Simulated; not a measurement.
**Computed properties of SiMo₃**

SiMo$_{3}$:
```
CELL_PARAMETERS angstrom
      4.85990     0.00000     0.00000
      0.00000     4.85990     0.00000
      0.00000     0.00000     4.85990
ATOMIC_POSITIONS crystal
  Mo 0.25000 0.00000 0.50000
  Mo 0.50000 0.75000 0.00000
  Mo 0.75000 0.00000 0.50000
  Mo 0.50000 0.25000 0.00000
  Mo 0.00000 0.50000 0.75000
  Mo 0.00000 0.50000 0.25000
  Si 0.00000 0.00000 0.00000
  Si 0.50000 0.50000 0.50000
```

Space group Pm-3n (No. 223), A15 (Cr3Si type); conventional cell a = b = c = 4.8599 Å, α = β = γ = 90.00°.

Method: DFT-PBEsol with PAW potentials. Structure relaxed to zero pressure with the same functional. Other levels are named where they apply.

### Cell and energy

```json
{
  "volume_per_atom": "14.35 Å³",
  "density": "9.14 g/cm³",
  "Formation energy from the elements (no fitted shifts)": "-375 meV/atom"
}
```

### Electronic structure

```json
{
 "electronic_character": "metallic (no gap)",
 "Density of states at the Fermi level": "0.43 states/eV per atom (mean over ±0.08 eV)",
 "Gap with spin–orbit coupling": "none (metallic)"
}
```

### Mechanics

```json
{
 "Bulk modulus (Birch–Murnaghan fit)": "268 GPa",
 "Pressure derivative B′": "4.4",
 "Elastic constants (relaxed ions, GPa)": "C11 = 503, C12 = 151, C44 = 120",
 "mechanical_stability": "stable (all eigenvalues of C positive)",
 "hill_bulk_and_shear_moduli": "268 and 140 GPa",
 "Young's modulus": "358 GPa",
 "Poisson's ratio": "0.28",
 "debye_temperature_from_the_elastic_constants": "534 K"
}
```

### Phonons

```json
{
 "highest_zone_centre_frequency": "340 cm^-1",
 "zone_centre_stability": "no imaginary mode at Γ"
}
```

Measured values beside these (the calculation is for a static lattice, so differences also hold thermal and zero-point effects unless the basis says static lattice):

| quantity | measured | PBEsol | basis and source |
|---|---|---|---|
| ΔH_f (eV/atom) | -0.32 | -0.37 | room temperature; 298 K; as given in CRC Handbook of Chemistry and Physics, Standard Thermodynamic Properties of Chemical Substances |

The PBEsol relaxation kept the symmetry of its start. The run is not spin-polarised. As this level gives no gap, shear constants depend on the k-mesh and smearing (Fermi–Dirac, 0.1 eV here). As this level gives no gap, phonon frequencies hold no LO–TO term and depend on the k-mesh and smearing (Fermi–Dirac, 0.1 eV here). The references are the lowest solids computed at this level, not always the standard phases. Spin–orbit coupling is left out wherever it is not named.

Potentials: the later of the program's two PAW sets.
